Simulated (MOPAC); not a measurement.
# MNDO run of C5H10O (SMILES CCCC(C)=O)

What is the vertical ionisation energy of C5H10O at MNDO? 

The results are computed with MOPAC 23.2.5.

6 further runs of the same task are left out: 1 that didn't finish, 5 set aside as unsound or not needed.

### Step 1. Starting point

The species is C5H10O (16 atoms), meant as a singlet with charge 0. As SMILES, `CCCC(C)=O`. Geometry: optimised at MNDO. This is one conformer, not always the lowest.

Bond lengths: C1–C2 1.531 Å, C2–C3 1.540 Å, C3–C4 1.537 Å, C4–C5 1.528 Å, C4–O6 1.227 Å, C1–H7 1.110 Å, C1–H8 1.108 Å, C1–H9 1.108 Å, C2–H10 1.114 Å, C2–H11 1.116 Å, C3–H12 1.115 Å, C3–H13 1.114 Å, C5–H14 1.108 Å, C5–H15 1.108 Å, C5–H16 1.109 Å. Some angles: C1–C2–C3 116.8°, C2–C3–C4 115.6°, C3–C4–C5 117.9°, C3–C4–O6 121.1°, C5–C4–O6 121.0°, C1–C2–H10 108.8°, C1–C2–H11 108.2°, C3–C2–H10 109.7°, C3–C2–H11 107.1°, C2–C1–H7 109.8°.

### Step 2. Vibrational wavenumbers at MNDO

mol.mop reads:

```
MNDO FORCE THERMO(298,398,100) THREADS=1 AUX(PRECISION=6)
C5H10O charge 0
CCCC(C)=O
C     -0.482737 +1     2.107564 +1    -0.117536 +1
C     -0.974862 +1     0.690363 +1    -0.421121 +1
C      0.075102 +1    -0.316698 +1    -0.927206 +1
C      1.085446 +1    -0.806563 +1     0.122340 +1
C      0.739519 +1    -2.065663 +1     0.915197 +1
O      2.152392 +1    -0.225448 +1     0.293641 +1
H     -1.346772 +1     2.763587 +1     0.117480 +1
H      0.198876 +1     2.134189 +1     0.755649 +1
H      0.049298 +1     2.554245 +1    -0.981327 +1
H     -1.478611 +1     0.282762 +1     0.485372 +1
H     -1.769273 +1     0.757592 +1    -1.202050 +1
H     -0.465394 +1    -1.202131 +1    -1.335059 +1
H      0.624164 +1     0.118050 +1    -1.793510 +1
H      1.422876 +1    -2.220500 +1     1.773759 +1
H     -0.292797 +1    -2.013887 +1     1.314388 +1
H      0.813308 +1    -2.955493 +1     0.256952 +1
```

Run with:

```sh
$ mopac mol.mop
```

mol.out:

```text
MOPAC v23.2.5
MNDO CALCULATION RESULTS
[...]
           Empirical Formula: C5 H10 O  =    16 atoms
      MOLECULAR POINT GROUP   :   C1
[...]
 DIPOLE           X         Y         Z       TOTAL
 POINT-CHG.     1.321    -1.319    -0.313     1.893
 HYBRID         0.427    -0.291    -0.130     0.533
 SUM            1.748    -1.610    -0.443     2.417
          GRADIENT NORM =   0.16441
[...]
          ZERO POINT ENERGY      93.325 KCAL/MOL
[...]
 FREQUENCY            35.97         C  1 -- C  2         +14.7% (999.0%)      0.0%
[...]
 FREQUENCY            85.96         C  1 -- C  2         +12.9% (544.7%)      0.0%
[...]
 FREQUENCY          3281.36         C  2 -- H 10         +45.9% ( 67.1%)     97.7%
[...]
 FREQUENCY          3287.70         C  3 -- H 13         +51.5% ( 70.9%)     97.7%
[...]
 FREQUENCY          3345.58         C  1 -- H  8         +37.8% ( 59.5%)     96.9%
[...]
 FREQUENCY          3348.47         C  5 -- H 14         +36.5% ( 58.5%)     96.7%
[...]
   TEMP. (K)   PARTITION FUNCTION   H.O.F.    ENTHALPY  HEAT CAPACITY ENTROPY
                                   KCAL/MOL   CAL/MOLE    CAL/K/MOL  CAL/K/MOL
 298.00  VIB.     0.2184D+03                  3017.2148    19.0355    20.8289
         ROT.     0.1822D+06                   888.2803     2.9808    27.0514
         INT.     0.3979D+08                  3905.4951    22.0164    47.8803
         TRA.     0.7728D+27                  1480.4672     4.9680    39.2708
         TOT.                      -58.745    5385.9622    26.9844    87.1511
 298.00  VIB.     0.2184D+03                  3017.2148    19.0355    20.8289
         ROT.     0.1822D+06                   888.2803     2.9808    27.0514
[...]
           FORCE CONSTANT IN CARTESIAN COORDINATES (Millidynes/A)
    ATOM   CHEMICAL       X               Y               Z
   NUMBER   SYMBOL  FORCE CONSTANT  FORCE CONSTANT  FORCE CONSTANT
      1       C        9.008096        9.078262        9.100905
      2       C        9.255270        8.788499        9.040197
      3       C        9.074126        8.904033        8.763580
      4       C       13.720110       10.562226        8.253166
      5       C        8.811717        9.047822        9.053479
      6       O       10.560065        7.843940        1.740627
      7       H        1.423446        5.331736        0.769036
      8       H        1.550195        1.390267        4.630552
      9       H        1.544094        2.313974        3.698124
     10       H        1.380687        2.284930        3.864833
[...]
 * JOB ENDED NORMALLY *
[...]
```

Wall time 0.4 s (1 thread of Arm Neoverse N1, shared host).

### Step 3. The doublet cation: the energy at MNDO

run.mop reads:

```
MNDO DOUBLET CHARGE=1 DISP 1SCF AUX(PRECISION=9) THREADS=1


C     -0.482737 +1     2.107564 +1    -0.117536 +1
C     -0.974862 +1     0.690363 +1    -0.421121 +1
C      0.075102 +1    -0.316698 +1    -0.927206 +1
C      1.085446 +1    -0.806563 +1     0.122340 +1
C      0.739519 +1    -2.065663 +1     0.915197 +1
O      2.152392 +1    -0.225448 +1     0.293641 +1
H     -1.346772 +1     2.763587 +1     0.117480 +1
H      0.198876 +1     2.134189 +1     0.755649 +1
H      0.049298 +1     2.554245 +1    -0.981327 +1
H     -1.478611 +1     0.282762 +1     0.485372 +1
H     -1.769273 +1     0.757592 +1    -1.202050 +1
H     -0.465394 +1    -1.202131 +1    -1.335059 +1
H      0.624164 +1     0.118050 +1    -1.793510 +1
H      1.422876 +1    -2.220500 +1     1.773759 +1
H     -0.292797 +1    -2.013887 +1     1.314388 +1
H      0.813308 +1    -2.955493 +1     0.256952 +1
```

Run with:

```sh
$ mopac run.mop
```

run.out, cut to the lines that bear on the results:

```text
MOPAC v23.2.5
MNDO CALCULATION RESULTS
[...]
           Empirical Formula: C5 H10 O  =    16 atoms
      MOLECULAR POINT GROUP   :   C1
[...]
     SCF FIELD WAS ACHIEVED
[...]
                              SUM =        168.45772 KCAL/MOL = FINAL HEAT OF FORMATION
          TOTAL ENERGY            =      -1094.35803 EV
          ELECTRONIC ENERGY       =      -4268.94741 EV
          CORE-CORE REPULSION     =       3174.58938 EV
          COSMO AREA              =        139.05 SQUARE ANGSTROMS
          COSMO VOLUME            =        129.98 CUBIC ANGSTROMS
          IONIZATION POTENTIAL    =         16.899490 EV
          ALPHA SOMO LUMO (EV)    =        -16.899 -7.031
          BETA  SOMO LUMO (EV)    =        -16.929 -8.941
          NO. OF ALPHA ELECTRONS  =         18
          NO. OF BETA  ELECTRONS  =         17
          MOLECULAR WEIGHT        =         86.1334         POINT GROUP:  C1
[...]
                             CARTESIAN COORDINATES
   1    C       -0.482737000     2.107564000    -0.117536000
[...]
              NET ATOMIC CHARGES AND DIPOLE CONTRIBUTIONS
  ATOM NO.   TYPE          CHARGE      No. of ELECS.   s-Pop       p-Pop
    1          C           0.005815        3.9942     1.22216     2.77203
    2          C          -0.035796        4.0358     1.22376     2.81204
    3          C          -0.003861        4.0039     1.23392     2.76994
    4          C           0.241895        3.7581     1.30401     2.45409
    5          C           0.020924        3.9791     1.23049     2.74859
    6          O           0.164548        5.8355     1.88820     3.94725
    7          H           0.046212        0.9538     0.95379
    8          H          -0.001283        1.0013     1.00128
    9          H           0.021359        0.9786     0.97864
   10          H           0.031710        0.9683     0.96829
   11          H           0.071678        0.9283     0.92832
   12          H           0.082990        0.9170     0.91701
[...]
 DIPOLE           X         Y         Z       TOTAL
 POINT-CHG.     0.841    -3.302     0.307     3.421
 HYBRID         0.091    -0.219    -0.060     0.245
 SUM            0.932    -3.521     0.247     3.651
[...]
                    (S**2)  =    0.765045
[...]
 * JOB ENDED NORMALLY *
[...]
```

It took 0.04 s on 1 thread of Arm Neoverse N1, shared host.

### Step 4. Outcome

Level: MNDO.

| quantity | value |
| --- | --- |
| run 2, MNDO: heat of formation | -58.7 kcal/mol |
| run 2, MNDO: lowest harmonic wavenumber | 36 cm⁻¹ |
| run 2, MNDO: highest harmonic wavenumber | 3348 cm⁻¹ |
| run 2, MNDO: zero-point energy | 390.5 kJ/mol |
| doublet cation: total energy | -40.21692 Eh |
| doublet cation: HOMO energy (over α and β) | -16.90 eV |
| doublet cation: LUMO energy (over α and β) | -8.94 eV |
| doublet cation: heat of formation | 168.5 kcal/mol |
| doublet cation: ⟨S²⟩ | 0.765 |
| vertical ionisation energy (to the doublet cation) | 9.852 eV |

The vertical ionisation energy comes to 9.85 eV (951 kJ/mol). All 42 modes (run 2, MNDO) are real, so the shape is a minimum at this level.
